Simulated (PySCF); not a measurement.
**C4H6 (SMILES C1=CCC1) at 6 levels**

Wanted: a comparison of 6 runs (HF/STO-3G, HF/3-21G, CAM-B3LYP/def2-SVP, r2SCAN/def2-SVP, wB97M-V/def2-SVP, CCSD(T)/def2-SVP) of C4H6. 

Program for the calculation: PySCF 2.14.0.

2 further runs of the same task are left out: 2 set aside as unsound or not needed.

## Step 1: The structure to begin with

The species is C4H6 (10 atoms), meant as a singlet with charge 0. As SMILES, `C1=CCC1`. The coordinates come from a PBE0-D4/def2-TZVP relaxation.

Bond lengths: C1–C2 1.334 Å, C2–C3 1.508 Å, C1–C4 1.508 Å, C3–C4 1.558 Å, C1–H5 1.084 Å, C2–H6 1.084 Å, C3–H7 1.093 Å, C3–H8 1.094 Å, C4–H9 1.093 Å, C4–H10 1.094 Å. Some angles: C1–C2–C3 94.3°, C2–C1–C4 94.3°, C2–C3–C4 85.7°, C1–C4–C3 85.7°, C1–C2–H6 133.5°, C3–C2–H6 132.2°, C2–C1–H5 133.5°, C4–C1–H5 132.2°, C2–C3–H7 115.8°, C2–C3–H8 115.8°.

## Step 2: A single-point energy at HF/STO-3G (run 1)

The input, calc.py:

```python
from pyscf import gto

mol = gto.M(
    atom='''
C     -0.623610     1.909568    -0.730190
C     -2.069250     0.230169     0.471676
C      0.029669    -1.670896     0.784425
C      1.718328     0.291018    -0.619641
H     -0.975855     3.769626    -1.513482
H     -4.039290     0.210704     1.033680
H     -0.224499    -3.464624    -0.209193
H      0.599988    -2.070951     2.729898
H      3.283021     1.046152     0.498888
H      2.458534    -0.347710    -2.440203
''',
    max_memory=1860,
    unit='bohr',
    verbose=3,
    basis='sto-3g',
)

mf = mol.RHF()
mf.conv_tol = 1e-10
mf.kernel()
if not mf.converged:
    mf = mf.newton().run(mf.mo_coeff, mf.mo_occ)

e_tot = mf.e_tot
print(f'total energy: {e_tot:.8f} hartree')
```

Command:

```bash
OMP_NUM_THREADS=1 python calc.py
```

Log:

```text
converged SCF energy = -153.039068042342
total energy: -153.03906804 hartree
```

Wall time 1.2 s (1 thread of Intel Xeon at 2.70GHz, shared host); peak memory 0.12 GiB.

## Step 3: The energy at HF/3-21G (run 2)

The input, calc.py:

```python
# C1=CCC1
from pyscf import gto

mol = gto.Mole()
mol.atom = '''
C   -0.330000   1.010500  -0.386400
C   -1.095000   0.121800   0.249600
C    0.015700  -0.884200   0.415100
C    0.909300   0.154000  -0.327900
H   -0.516400   1.994800  -0.800900
H   -2.137500   0.111500   0.547000
H   -0.118800  -1.833400  -0.110700
H    0.317500  -1.095900   1.444600
H    1.737300   0.553600   0.264000
H    1.301000  -0.184000  -1.291300
'''
mol.basis = '3-21g'
mol.verbose = 4
mol.max_memory = 1860
mol.build()

mf = mol.RHF()
mf.conv_tol = 1e-10
mf.kernel()
if not mf.converged:
    mf = mf.newton().run(mf.mo_coeff, mf.mo_occ)

etot = mf.e_tot
print('E = %.10f Eh' % etot)
```

Command:

```bash
OMP_NUM_THREADS=1 python calc.py
```

Log:

```text
PySCF version 2.14.0

[... 62 lines left out ...]
converged SCF energy = -154.028353216526
E = -154.0283532165 Eh
```

Wall time 1.4 s (1 thread of Intel Xeon at 2.70GHz, shared host); peak memory 0.12 GiB.

Runs 3 to 5 aren't shown in full; the table further down has their settings and results.

## Step 4: The energy at CCSD(T)/def2-SVP (run 6)

The input, run.py:

```python
# C1=CCC1
from pyscf import gto, scf, cc

molecule = gto.M(
    atom=[
    ('C', (-0.330000, 1.010500, -0.386400)),
    ('C', (-1.095000, 0.121800, 0.249600)),
    ('C', (0.015700, -0.884200, 0.415100)),
    ('C', (0.909300, 0.154000, -0.327900)),
    ('H', (-0.516400, 1.994800, -0.800900)),
    ('H', (-2.137500, 0.111500, 0.547000)),
    ('H', (-0.118800, -1.833400, -0.110700)),
    ('H', (0.317500, -1.095900, 1.444600)),
    ('H', (1.737300, 0.553600, 0.264000)),
    ('H', (1.301000, -0.184000, -1.291300)),
],
    max_memory=1860,
    spin=0,
    verbose=3,
    basis='def2-svp',
)

mf = scf.RHF(molecule)
mf.conv_tol = 1e-10
mf.kernel()
if not mf.converged:
    mf = mf.newton().run(mf.mo_coeff, mf.mo_occ)

mycc = cc.CCSD(mf, frozen=4)
mycc.kernel()
e_t = mycc.ccsd_t()
e_final = mycc.e_tot + e_t
print('Final energy', e_final)
```

Command:

```bash
OMP_NUM_THREADS=1 python run.py
```

Log:

```text
converged SCF energy = -154.787494612998
E(CCSD) = -155.3721299825618  E_corr = -0.5846353695637094
CCSD(T) correction = -0.0209592745152818
Final energy -155.39308925707712
```

It took 30 s on 1 thread of Intel Xeon at 2.70GHz, shared host; peak memory 0.43 GiB.

## Step 5: All runs side by side

| run | level | integration grid | nlc grid | energy (Eh) | dipole moment (D) of the reference | HOMO energy (eV) | LUMO energy (eV) | wall time |
| --- | --- | --- | --- | --- | --- | --- | --- | --- |
| 1 | HF/STO-3G | – | – | -153.039068 | 0.05 | -8.06 | 8.68 | 1.2 s |
| 2 | HF/3-21G | – | – | -154.028353 | 0.08 | -9.53 | 5.09 | 1.4 s |
| 3 | CAM-B3LYP/def2-SVP | 5 | – | -155.761436 | 0.14 | -8.43 | 1.93 | 31 s |
| 4 | r2SCAN/def2-SVP | 5 | – | -155.755269 | 0.22 | -6.20 | -0.21 | 52 s |
| 5 | wB97M-V/def2-SVP | 5 | 1 | -155.773309 | 0.14 | -9.38 | 2.90 | 2 min |
| 6 | CCSD(T)/def2-SVP | – | – | -155.393089 | 0.08 | -9.59 | 4.75 | 30 s |

## Step 6: Outcome

| quantity | value |
| --- | --- |
| run 6: total energy | -155.39309 Eh |
| run 6: dipole moment (Hartree–Fock density) | 0.08 D |
| run 6: HOMO energy (Hartree–Fock orbitals) | -9.59 eV |
| run 6: LUMO energy (Hartree–Fock orbitals) | 4.75 eV |
| run 6: HOMO–LUMO gap (Hartree–Fock orbitals) | 14.34 eV |
| run 6: correlation energy (4 core orbitals frozen) | -605.6 mEh |
| run 6: (T) correction | -20.96 mEh |
| run 6: T1 diagnostic | 0.009 |

In words: Over runs 1, 2, 3, 4, 5 the dipole moment (its size) runs from 0.05 D (HF/STO-3G) to 0.22 D (r2SCAN/def2-SVP). The two ends differ in method and basis. Over runs 1, 2, 3, 4, 5 the HOMO–LUMO gap runs from 5.99 eV (r2SCAN/def2-SVP) to 16.74 eV (HF/STO-3G). Totals of different functionals can't be ranked against each other. In run 1 the basis is minimal, so the values are rough. All runs together took 3.9 min, the longest 2 min.
